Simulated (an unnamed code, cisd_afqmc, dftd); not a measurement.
Species: NH3, charge 0, singlet. NH3 (SMILES N).
B3LYP-D3(BJ)/def2-TZVP minimum from the unnamed code:
```
N
H 1 1.0136
H 1 1.0136 2 107.33
H 1 1.0136 2 107.33 3 -115.09
```

Quantity: enthalpy of formation at 298 K (by atomisation, with harmonic B3LYP-D3(BJ) thermal terms and the atoms' measured values of the G2/97 table; no spin-orbit terms), in kcal/mol. Open shells are spin-unrestricted; no spin-orbit coupling. Cores are frozen in correlated methods. Rows without X2C or -DK are non-relativistic. AFQMC/CISD: phaseless, guided by CISD from CCSD amplitudes; bars are statistical, one sigma. Outlying blocks are dropped, and bars are widened where a walk drifts. Over all cases where full CI ran beside it in this data, AFQMC minus full CI had a median of +0.1 mEh and passed +0.4 mEh in a tenth of the cases. CBS(X,Y): correlation extrapolated as X^-3, Hartree-Fock from the larger set (Q,5: extrapolated as (X+1)exp(-9√X)). A bracket is a step between two methods taken in the basis named. Functionals run without relativity, which enters their misses. Double hybrids freeze cores in their MP2 part. '+ core + X2C': CCSD(T) terms for core correlation (cc-pwCVTZ) and scalar relativity (cc-pVTZ-DK). For partners of very few electrons the exact lower level stands in for a higher one.

Measured: -10.9 kcal/mol, -45.6 kJ/mol (Active Thermochemical Tables 1.112 (ions: stationary electron), as tabulated in the package chemicals).

```json
[
 {"level": "B2PLYP-D4/def2-TZVPD", "program": "unnamed code + dftd4", "enthalpy of formation at 298 K (kcal/mol)": "-6.9", "error against that value": "4.0"},
 {"level": "B2PLYP/def2-TZVPD", "program": "unnamed code", "enthalpy of formation at 298 K (kcal/mol)": "-6.7", "error against that value": "4.2"},
 {"level": "B2GP-PLYP-D3(BJ)/def2-TZVPD", "program": "unnamed code + dftd3", "enthalpy of formation at 298 K (kcal/mol)": "-4.4", "error against that value": "6.5"},
 {"level": "B2GP-PLYP/def2-TZVPD", "program": "unnamed code", "enthalpy of formation at 298 K (kcal/mol)": "-4.2", "error against that value": "6.7"},
 {"level": "MP2/cc-pVDZ", "program": "unnamed code", "enthalpy of formation at 298 K (kcal/mol)": "22.3", "error against that value": "33.2"},
 {"level": "CCSD/cc-pVTZ", "program": "unnamed code", "enthalpy of formation at 298 K (kcal/mol)": "2.6", "error against that value": "13.5"},
 {"level": "CCSD(T)/cc-pVQZ", "program": "unnamed code", "enthalpy of formation at 298 K (kcal/mol)": "-6.7", "error against that value": "4.2"},
 {"level": "CCSDT(Q)/cc-pVDZ", "program": "unnamed code", "enthalpy of formation at 298 K (kcal/mol)": "19.9", "error against that value": "30.8"},
 {"level": "CCSDT(Q)/cc-pVTZ", "program": "unnamed code", "enthalpy of formation at 298 K (kcal/mol)": "-0.9", "error against that value": "10.0"},
 {"level": "CCSDT(Q)/cc-pVQZ", "program": "unnamed code", "enthalpy of formation at 298 K (kcal/mol)": "-6.8", "error against that value": "4.1"},
 {"level": "CCSDTQ/cc-pVDZ", "program": "unnamed code", "enthalpy of formation at 298 K (kcal/mol)": "19.9", "error against that value": "30.8"},
 {"level": "AFQMC/CISD/cc-pVTZ", "program": "cisd_afqmc", "enthalpy of formation at 298 K (kcal/mol)": "-1.1 ± 0.2", "error against that value": "9.8"},
 {"level": "CCSD(T)/CBS(cc-pVQZ,cc-pV5Z) + [CCSDT(Q) - CCSD(T)]/cc-pVTZ + core + X2C", "program": "unnamed code", "enthalpy of formation at 298 K (kcal/mol)": "-10.9", "error against that value": "0.0"},
 {"level": "CCSD(T)/CBS(cc-pVQZ,cc-pV5Z) + [CCSDT(Q) - CCSD(T)]/cc-pVQZ + [CCSDTQ - CCSDT(Q)]/cc-pVDZ + core + X2C", "program": "unnamed code", "enthalpy of formation at 298 K (kcal/mol)": "-10.8", "error against that value": "0.1"}
]
```
